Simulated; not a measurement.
Ideal-gas functions of silanol at 298.15 K and 1 bar, from a frequency run at PBE0-D4/def2-TZVP.

Molar mass 48.12 g/mol, point group Cs (symmetry number 1), electronic degeneracy 1, moments of inertia 6.567, 36.503, 37.229 u Å². Harmonic wavenumbers (cm⁻¹, unscaled): 197, 680, 719, 848, 908, 947, 967, 993, 2208, 2212, 2259, 3931.

Use S(trans) = R[1.5 ln M + 2.5 ln T − 1.1517]; rotational temperatures θ = 24.2544 K / I; S(rot) = R[ln(√π/σ · √(T³/θAθBθC)) + 1.5]; for each mode x = 1.438777 ν̃/T, S = R[x/(eˣ − 1) − ln(1 − e⁻ˣ)] and H = RT x/(eˣ − 1); 1 cm⁻¹ = 0.0119627 kJ/mol; R = 8.31446 J/(mol·K).

By hand: the entropy, in J/(mol·K).

Translation 157.2. Rotation: θ = 3.6934, 0.6644, 0.6515 K, giving 86.3. Vibration, mode by mode: 9.04, 1.38, 1.19, 0.72, 0.57, 0.48, 0.45, 0.40, 0.00, 0.00, 0.00, 0.00, in all 14.2. Electronic 0.0. Sum 257.7 J/(mol·K).

By hand: H − E and G − E in kJ/mol, counted from the electronic energy.

Zero-point energy ½ × 16869 × 0.0119627 = 100.9; thermal vibration 2.7; translation, rotation and pV give 4 RT = 9.9. H − E = 113.5 kJ/mol, and G − E = 113.5 − 298.15 × 257.7/1000 = 36.7 kJ/mol.

Vibration gives 6 % of the entropy.

Wall-clock times of runs on this molecule (6 atoms): PBE0-D4/def2-TZVP relaxation, 6 s; PBE0-D4/def2-TZVP vibrational analysis, 22 s. They ran on 2 threads (processor not recorded). The program was a development build.
